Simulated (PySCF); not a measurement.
A molecule has these computed properties:

```
Quantity                                                                                              Value
-----------------------------------------------------------------------------------------------  ----------
mean static polarisability (B3LYP/def2-TZVPD, PySCF; gas phase, geometry PBE0-D3(BJ)/def2-TZVP)  37.0 bohr³
orbital gap (PBE/def2-TZVPD, PySCF; gas phase, geometry PBE0-D3(BJ)/def2-TZVP)                      2.04 eV
highest occupied level (PBE/def2-TZVPD, PySCF; gas phase, geometry PBE0-D3(BJ)/def2-TZVP)         -14.96 eV
mean static polarisability (PBE/def2-TZVPD, PySCF; gas phase, geometry PBE0-D3(BJ)/def2-TZVP)    37.2 bohr³
orbital gap (B3LYP/def2-TZVPD, PySCF; gas phase, geometry PBE0-D3(BJ)/def2-TZVP)                    3.76 eV
highest occupied level (B3LYP/def2-TZVPD, PySCF; gas phase, geometry PBE0-D3(BJ)/def2-TZVP)       -16.34 eV
```

### Question
To which candidate do these values belong?
A) O3 (SMILES O=[O+][O-])
B) BFO (SMILES O=BF)
C) CHO+ (SMILES [CH+]=O)
D) O3Re+ (SMILES [O]=[Re+](=[O])=[O])

### Answer
D, O3Re+ (SMILES [O]=[Re+](=[O])=[O]). The others differ: BFO (SMILES O=BF) has orbital gap 7.17 eV (PBE/def2-TZVPD, PySCF) and mean static polarisability 17.8 bohr³ (PBE/def2-TZVPD, PySCF); O3 (SMILES O=[O+][O-]) has mean static polarisability 18.8 bohr³ (PBE/def2-TZVPD, PySCF) and highest occupied level -7.81 eV (PBE/def2-TZVPD, PySCF); CHO+ (SMILES [CH+]=O) has orbital gap 9.74 eV (PBE/def2-TZVPD, PySCF; gas phase, geometry r2SCAN-D4/def2-TZVPD) and mean static polarisability 9.79 bohr³ (PBE/def2-TZVPD, PySCF; gas phase, geometry r2SCAN-D4/def2-TZVPD).
